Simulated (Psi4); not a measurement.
# M06-L/cc-pVDZ (sweep point 5) run of CH2AlN (SMILES N#[C][AlH2])

What is the vertical electron affinity of CH2AlN at M06-L/cc-pVDZ (sweep point 5)? The job is set up through a Python script.

The results are computed with Psi4 1.11.

### 1 The structure to begin with

CH2AlN: 5 atoms, total charge 0, spin state singlet. SMILES: `N#[C][AlH2]`. The shape is that of a PBE0-D4/def2-TZVP optimisation.

Bond lengths: N1–C2 1.154 Å, C2–Al3 1.938 Å, Al3–H4 1.573 Å, Al3–H5 1.572 Å. Angles: N1–C2–Al3 180.0°, C2–Al3–H4 117.0°, C2–Al3–H5 117.0°, H4–Al3–H5 126.1°.

### 2 The energy at M06-L/cc-pVDZ (sweep point 5)

Input file run.py:

```python
import psi4

psi4.set_memory(1600000000)
psi4.set_num_threads(1)
psi4.set_output_file('output.dat', False)

geom = psi4.geometry("""
0 1
N      1.382300    -1.346000     1.394200
C      0.714200    -0.698000     0.711800
Al    -0.407200     0.390000    -0.434600
H     -1.629700    -0.322900    -1.120200
H     -0.009700     1.903200    -0.592600
symmetry c1
""")

psi4.set_options(dict(basis='cc-pVDZ', puream=True, scf_type='pk', dft_radial_points=99, dft_spherical_points=590))

E, wfn = psi4.energy("m06-l", return_wfn=True)
print(f'm06-l energy: {E:.10f} Eh')
```

Launch:

```bash
$ python run.py
```

output.dat, shortened:

```text
[...]
  Running in c1 symmetry.
[...]
  Nuclear repulsion =   69.014155576228063
[...]
  Multiplicity = 1
[...]
  Nalpha       = 14
  Nbeta        = 14
[...]
    Number of basis functions: 56
[...]
   @RKS iter   1:  -336.31893265056868   -5.85302e-01   8.34300e-03 ADIIS/DIIS
[...]
   @RKS iter   8:  -336.45423126983997   -1.69044e-08   2.67842e-07 DIIS
[...]
    Orbital Energies [Eh]
    ---------------------
    Doubly Occupied:
       1A    -55.813271     2A    -14.187263     3A    -10.066665
       4A     -4.144045     5A     -2.656495     6A     -2.648426
       7A     -2.645435     8A     -0.861072     9A     -0.482577
      10A     -0.370131    11A     -0.326499    12A     -0.320913
      13A     -0.306076    14A     -0.298840
[...]
  @RKS Final Energy:  -336.45423126983997
   => Energetics <=
    Nuclear Repulsion Energy =             69.0141555762280632
    One-Electron Energy =                -600.3777049855382302
    Two-Electron Energy =                 226.5852884203798681
    DFT Exchange-Correlation Energy =     -31.6759702809096630
    Empirical Dispersion Energy =           0.0000000000000000
    VV10 Nonlocal Energy =                  0.0000000000000000
    Total Energy =                       -336.4542312698399655
[...]
 Multipole Moments:
 ------------------------------------------------------------------------------------
     Multipole            Electronic (a.u.)      Nuclear  (a.u.)        Total (a.u.)
 ------------------------------------------------------------------------------------
 L = 1.  Multiply by 2.5417464519 to convert [e a0] to [Debye]
 Dipole X            :          0.6826176           -1.4258200           -0.7432025
 Dipole Y            :         -0.6621074            1.3831863            0.7210789
 Dipole Z            :          0.6982961           -1.4576532           -0.7593570
 Magnitude           :                                                    1.2841058
[...]
```

On the terminal:

```text
m06-l energy: -336.4542312698 Eh
```

It took 15 s on 1 thread of AMD EPYC 7R43 (Zen 3), shared host; peak memory 1.3 GiB.

### 3 The doublet anion, same level

Input file ch2aln.py:

```python
import psi4

psi4.set_memory(1600000000)
psi4.set_num_threads(1)
psi4.set_output_file('ch2aln.out', False)

geom = psi4.geometry("""
-1 2
N      1.382300    -1.346000     1.394200
C      0.714200    -0.698000     0.711800
Al    -0.407200     0.390000    -0.434600
H     -1.629700    -0.322900    -1.120200
H     -0.009700     1.903200    -0.592600
units angstrom
symmetry c1
""")

psi4.set_options({
    'basis': 'cc-pVDZ',
    'reference': 'uks',
    'puream': True,
    'scf_type': 'pk',
    'dft_radial_points': 99,
    'dft_spherical_points': 590,
    'maxiter': 150,
})

e_tot, wfn = psi4.energy('m06-l', return_wfn=True)
print(f'total energy {e_tot:.8f} hartree = {e_tot * 27.211386:.5f} eV')
```

Launch:

```bash
$ python ch2aln.py
```

ch2aln.out, shortened:

```text
[...]
  Running in c1 symmetry.
[...]
  Nuclear repulsion =   69.014155576228063
[...]
  Multiplicity = 2
[...]
  Nalpha       = 15
  Nbeta        = 14
[...]
    Number of basis functions: 56
[...]
   @UKS iter   1:  -336.15090937668543   -4.17279e-01   1.20044e-02 DIIS/ADIIS
[...]
   @UKS iter  11:  -336.47599306023290   -9.09029e-09   4.07504e-07 DIIS
[...]
   @S^2 Observed:                7.574489572E-01
[...]
    Orbital Energies [Eh]
    ---------------------
    Alpha Occupied:
       1A    -55.556490     2A    -13.973386     3A     -9.865536
       4A     -3.891298     5A     -2.400035     6A     -2.397181
       7A     -2.395041     8A     -0.659924     9A     -0.268358
      10A     -0.165431    11A     -0.124718    12A     -0.124069
      13A     -0.107080    14A     -0.091958    15A      0.064104
    Alpha Virtual:
      16A      0.178749    17A      0.194474    18A      0.212732
      19A      0.218317    20A      0.300197    21A      0.310521
      22A      0.391165    23A      0.391511    24A      0.415676
      25A      0.421247    26A      0.528716    27A      0.542922
[...]
  @UKS Final Energy:  -336.47599306023290
   => Energetics <=
    Nuclear Repulsion Energy =             69.0141555762280632
    One-Electron Energy =                -606.6306356304028213
    Two-Electron Energy =                 233.0209516043396150
    DFT Exchange-Correlation Energy =     -31.8804646103977696
    Empirical Dispersion Energy =           0.0000000000000000
    VV10 Nonlocal Energy =                  0.0000000000000000
    Total Energy =                       -336.4759930602328950
[...]
 Multipole Moments:
 ------------------------------------------------------------------------------------
     Multipole            Electronic (a.u.)      Nuclear  (a.u.)        Total (a.u.)
 ------------------------------------------------------------------------------------
 L = 1.  Multiply by 2.5417464519 to convert [e a0] to [Debye]
 Dipole X            :          1.5631077           -1.4258200            0.1372877
 Dipole Y            :         -1.5162638            1.3831863           -0.1330775
 Dipole Z            :          1.5980347           -1.4576532            0.1403815
 Magnitude           :                                                    0.2372014
[...]
```

On the terminal:

```text
total energy -336.47599306 hartree = -9155.97813 eV
```

Wall time 26 s (1 thread of AMD EPYC 7R43 (Zen 3), shared host); peak memory 1.3 GiB.

### 4 Outcome

Level: M06-L/cc-pVDZ (sweep point 5).

| quantity | value |
| --- | --- |
| singlet CH2AlN: total energy | -336.45423 Eh |
| singlet CH2AlN: dipole moment | 3.26 D |
| singlet CH2AlN: HOMO energy | -8.13 eV |
| singlet CH2AlN: LUMO energy | -2.82 eV |
| singlet CH2AlN: HOMO–LUMO gap | 5.31 eV |
| doublet anion: total energy | -336.47599 Eh |
| doublet anion: HOMO energy (highest over α and β) | 1.74 eV |
| doublet anion: LUMO energy (lowest over α and β) | 2.67 eV |
| doublet anion: ⟨S²⟩ | 0.757 |
| vertical electron affinity (to the doublet anion) | 0.592 eV |

At fixed nuclei the extra electron is bound by 0.59 eV (57.1 kJ/mol). The basis has no diffuse functions, so the error can be as large as this value. The HOMO (doublet anion) lies at positive energy, 1.74 eV, as semi-local functionals often give for anions; only total energies tell whether the electron is bound.
